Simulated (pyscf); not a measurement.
O=Ta(F)(F)–F + water (H₂O) → HO–Ta(OH)(F)(F)–F, an addition across a multiple bond or ene-type step (singlet surface; H–O broken, H–O, O–Ta formed). Structures and frequencies: ωB97X-D3(BJ)/def2-SVP in PySCF. Energies in kcal/mol from the separated reactants.

Small-basis levels: PySCF, no dispersion term, spherical d functions. AM1 to PM7: differences of heats of formation from MOPAC, which are fitted to 298 K values and so differ in kind from electronic energies by zero-point and thermal terms. Cost: rough CPU time at the saddle relative to B3LYP/6-31G*+LANL2DZ, from one job on a shared machine.

```csv
level,barrier,reaction energy,cost
HF/6-31G*+LANL2DZ,8.8,-30.1,0.1
BP86/6-31G*+LANL2DZ,-2.6,-24.4,1
PBE/6-31G*+LANL2DZ,[?],-25.5,1
B3LYP/6-31G*+LANL2DZ,0.1,-26.2,1
M06-2X/6-31G*+LANL2DZ,-3.7,-30.2,3
B3LYP/6-311+G**+LANL2DZ,6.2,-25.4,2
PM6,26.6,-4.9,–
ωB97M-D3(BJ)/def2-TZVP,[?],-27.9,–
```

Problem. Complete the blanks.

Solution. 
- PBE/6-31G*+LANL2DZ, barrier: -4.0
- ωB97M-D3(BJ)/def2-TZVP, barrier: 0.9

Against the last row the barrier runs from -4.8 (PBE/6-31G*+LANL2DZ) to +25.8 kcal/mol (PM6). At BP86/6-31G*+LANL2DZ, PBE/6-31G*+LANL2DZ, M06-2X/6-31G*+LANL2DZ the saddle lies under the separated reactants. That alone doesn't mean that the step has no barrier, since the reactants first form a deep adduct. All entries are single points on the ωB97X-D3(BJ)/def2-SVP structures. ωB97M-D3(BJ)/def2-TZVP has limits of its own. On the reactant side the descent ends in an adduct with a O–Ta contact, 23.0 kcal/mol under the separated species and 22.0 kcal/mol under the saddle at ωB97X-D3(BJ)/def2-TZVP. On the product side the descent ends in a point that may be a rotor saddle (no frequency run), 1.2 kcal/mol over the lowest minimum found and 27.7 kcal/mol under the saddle at ωB97X-D3(BJ)/def2-TZVP. What is counted as formed (O–Ta) is already present as a longer contact in the reactant adduct; forming that adduct is a step of its own. At the saddle there is also a short H–Ta contact that neither side keeps. One saddle was located; it need not be the lowest between these sides. In the def2 sets elements past Kr carry core potentials, without spin-orbit coupling.
